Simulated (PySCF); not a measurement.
**HS− (hydrosulfide) at CCSDT/SBKJC (core potential)**

Aim: the vertical singlet–triplet gap of HS− (hydrosulfide) at CCSDT/SBKJC (core potential), from 2 runs. The job is set up through a Python script.

The results are computed with PySCF 2.14.0.

13 further runs of the same task are left out: 3 that didn't finish, 10 set aside as unsound or not needed.

## (1) Starting point

HS−: 2 atoms, total charge -1, spin state singlet. SMILES: `[SH-]`. The shape is that of a PBE0-D4/def2-TZVPD optimisation.

Bond lengths: S1–H2 1.346 Å.

## (2) The energy at CCSDT/SBKJC (core potential)

File calc.py:

```python
from pyscf import gto, scf, cc

system = gto.Mole()
system.atom = [
    ('S', (0.574700, -0.187900, 0.295500)),
    ('H', (-0.574700, 0.187900, -0.295500)),
]
system.charge = -1
system.basis = 'sbkjc'
system.spin = 0
system.max_memory = 1860
system.ecp = {'S': 'sbkjc'}
system.verbose = 3
system.build()

hf = scf.RHF(system)
hf.conv_tol = 1e-10
hf.kernel()
if not hf.converged:
    hf = hf.newton().run(hf.mo_coeff, hf.mo_occ)

mycc = cc.CCSDT(hf)
mycc.kernel()
e_final = mycc.e_tot
print('E = %.10f Eh' % e_final)
```

Command:

```console
$ OMP_NUM_THREADS=1 python calc.py
```

Output:

```text
converged SCF energy = -10.5041901030456
_make_eris_incore_RCCSDT

WARN: A large `blksize` is being used, which may cause large memory consumption
      for storing contraction intermediates. If memory is sufficient, consider using
      `pyscf.cc.rccsdt_highm.RCCSDT` instead.

WARN: A large `blksize_oovv` is being used, which may cause large memory consumption
      for storing contraction intermediates. If memory is sufficient, consider using
      `pyscf.cc.rccsdt_highm.RCCSDT` instead.

WARN: A large `blksize_oooo` is being used, which may cause large memory consumption
      for storing contraction intermediates. If memory is sufficient, consider using
      `pyscf.cc.rccsdt_highm.RCCSDT` instead.

RCCSDT converged
E(RCCSDT) = -10.55746132588654   E_corr = -0.05327122284090761
E_corr(same-spin) = -0.00669126558823694
E_corr(oppo-spin) = -0.0465799572526707
E = -10.5574613259 Eh
```

It took 0.72 s on 1 thread of Arm Neoverse V1, shared host; peak memory 0.12 GiB.

## (3) The triplet at the same level

File input.py:

```python
from pyscf import gto, scf, cc

mol = gto.M(
    atom='''
S      0.574700    -0.187900     0.295500
H     -0.574700     0.187900    -0.295500
''',
    spin=2,
    charge=-1,
    ecp={'S': 'sbkjc'},
    verbose=3,
    max_memory=1860,
    basis='sbkjc',
)

mf = scf.UHF(mol)
mf.conv_tol = 1e-10
mf.kernel()
if not mf.converged:
    mf = mf.newton().run(mf.mo_coeff, mf.mo_occ)

mycc = cc.CCSDT(mf)
mycc.kernel()
etot = mycc.e_tot
print('E = %.10f Eh' % etot)
```

Command:

```console
$ OMP_NUM_THREADS=1 python input.py
```

Output:

```text
WARN: HOMO 0.235962623901195 >= LUMO -0.156030585312927

converged SCF energy = -10.2826177818341  <S^2> = 2.0027811  2S+1 = 3.0018535
_make_eris_incore_UCCSDT

WARN: A large `blksize_v_aaa` is being used, which may cause large memory consumption
      for storing contraction intermediates. If memory is sufficient, consider using
      `pyscf.cc.uccsdt_highm.UCCSDT` instead.

WARN: A large `blksize_v_aab` is being used, which may cause large memory consumption
      for storing contraction intermediates. If memory is sufficient, consider using
      `pyscf.cc.uccsdt_highm.UCCSDT` instead.

UCCSDT converged
E(UCCSDT) = -10.31841913965115   E_corr = -0.0358013578170398
E_corr(same-spin) = -0.00593539273544404
E_corr(oppo-spin) = -0.0298659650815958
E = -10.3184191397 Eh
```

It took 1 s on 1 thread of Arm Neoverse V1, shared host; peak memory 0.12 GiB.

## (4) What came out

At CCSDT/SBKJC (core potential):

```
                                                           quantity         value
                                              singlet: total energy  -10.55746 Eh
                       singlet: HOMO energy (Hartree–Fock orbitals)      -2.07 eV
                       singlet: LUMO energy (Hartree–Fock orbitals)      12.77 eV
     singlet: HOMO–LUMO gap (to an unbound level, set by the basis)      14.84 eV
                                        singlet: correlation energy     -53.3 mEh
                                             singlet: T1 diagnostic         0.005
                                              triplet: total energy  -10.31842 Eh
triplet: HOMO energy (Hartree–Fock orbitals) (highest over α and β)       4.47 eV
 triplet: LUMO energy (Hartree–Fock orbitals) (lowest over α and β)       7.19 eV
                                        triplet: correlation energy     -35.8 mEh
                         triplet: ⟨S²⟩ of the reference determinant         2.003
                                             triplet: T1 diagnostic         0.009
                   vertical energy of the triplet above the singlet      6.505 eV
```

What this shows: At this shape the triplet lies 6.50 eV (150 kcal/mol) above the singlet. For an anion a state so high probably lies above electron detachment. The HOMO (triplet) lies at positive energy, 4.47 eV: the electron is unbound at this level or held by a compact basis; values depend on the basis.
